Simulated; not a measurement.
Input (PBE0/def2-QZVPP):
A basis named .json is the Basis Set Exchange file of that set.

Input:
```yaml
crystal:
  periodic: [false, false, false]
  atoms:
    - {symbol: C, position_ang: [1.25811390, -0.39527654, -0.00165926]}
    - {symbol: C, position_ang: [0.11989565, 0.60015541, -0.00836938]}
    - {symbol: N, position_ang: [-1.22240368, -0.12486235, 0.00816391]}
    - {symbol: H, position_ang: [2.20053556, 0.15158906, -0.01375427]}
    - {symbol: H, position_ang: [1.24981792, -1.01581769, 0.89610031]}
    - {symbol: H, position_ang: [1.24027555, -1.03872164, -0.88300628]}
    - {symbol: H, position_ang: [0.11163414, 1.22156711, -0.90196144]}
    - {symbol: H, position_ang: [0.12113265, 1.24436577, 0.86896693]}
    - {symbol: H, position_ang: [-1.30874728, -0.71355094, 0.84090172]}
    - {symbol: H, position_ang: [-1.31759220, -0.73478083, -0.80816955]}
    - {symbol: H, position_ang: [-2.00828788, 0.53011236, 0.00394702]}
basis:
  gaussian:
    orbitals: def2-QZVPP.json
hamiltonian:
  xc: {name: PBE0}
total_charge: 1
```

Output:

```
Functional definition: PBE0
integrals: 0.33 GiB planned
1033 factors; their error is unknown
mean field: 3.40 GiB planned
mean field evaluation 1: about -3669.9450 eV, gradient 8.6e1 eV
mean field evaluation 2: about -3664.6855 eV, gradient 9.5e1 eV
mean field evaluation 4: about -3685.2966 eV, gradient 3.3e0 eV
mean field evaluation 8: about -3685.3206 eV, gradient 5.1e-2 eV
mean field evaluation 16: about -3685.3173 eV, gradient 2.0e-5 eV
mean field -3685.31732879 eV, -135.4329138350 hartree, gradient 2.0e-5 eV, S^2 0.000000; 0 other end points of the search recorded, 0 dependent functions left out
reference -3685.31735962 eV, -135.4329149681 hartree; 13, 13 occupied and 398, 398 virtual orbitals, 1033 factors
Total energy: -3685.31735962 eV, -135.4329149681 hartree
```

It need not be the lowest isomer of its formula.
